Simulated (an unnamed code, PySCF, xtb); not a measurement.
Stretching the C1–H2 bond in CH4 (SMILES C) (multiplicity 1 held, fragments rigid). Energies count from the point at 1.089 Å.
Geometry at that point (charge 0, multiplicity 1):
```xyz
5

C      0.000     0.000     0.000
H     -0.710    -0.273    -0.779
H      0.126     1.082     0.013
H     -0.376    -0.333     0.967
H      0.959    -0.475    -0.200
```

Unrestricted levels (U-) break spin symmetry where that is lower. Active spaces are followed from a long bond inwards. Curves can end on different states.

Correlated levels freeze the cores. Rows in 6-31G* carry no dispersion term and start afresh at each structure (6-31G* with six Cartesian d functions).

The values were computed with the unnamed code (Gaussian orbitals); PySCF for 6-31G* rows; xtb for the GFN methods. Each number belongs to the level named beside it. The GFN methods have no spin term and hold the electronic entropy of 300 K.

### Question
One of these levels gives 4.477 eV for the energy at R = 3.485 Å. Name it.
A. GFN2-xTB
B. CASSCF(2,2)/cc-pVTZ
C. U-wB97X-V/cc-pVTZ
D. U-HF/6-31G*

### Answer
B, CASSCF(2,2)/cc-pVTZ. The others give 6.014 (GFN2-xTB), 4.017 (U-HF/6-31G*), 5.174 (U-wB97X-V/cc-pVTZ)

Doubts at one or more of the structures used: a spin-contaminated determinant (U-HF/6-31G*, U-wB97X-V/cc-pVTZ).

The unnamed code is a quantum-chemistry and plane-wave program.
